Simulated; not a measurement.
Job for the program: U-B3LYP/cc-pVTZ on OH, 2S+1 = 2, a point of a bond scan (R = 1.709 Å).

Input:
```yaml
crystal:
  periodic: [false, false, false]
  atoms:
    - {symbol: O, position_ang: [-0.00000000, -0.00000000, -0.10853160]}
    - {symbol: H, position_ang: [0.00000000, 0.00000000, 1.60084114]}
basis:
  gaussian:
    orbitals: cc-pVTZ
hamiltonian:
  xc: {name: B3LYP}
magnetization: {spin_polarized: true, initial_magnetization: 1}
```

Problem. Give the final energy of this run.

Solution. -75.6409 hartree. Its determinant has ⟨S²⟩ = 1.04, a mixture of spin states.
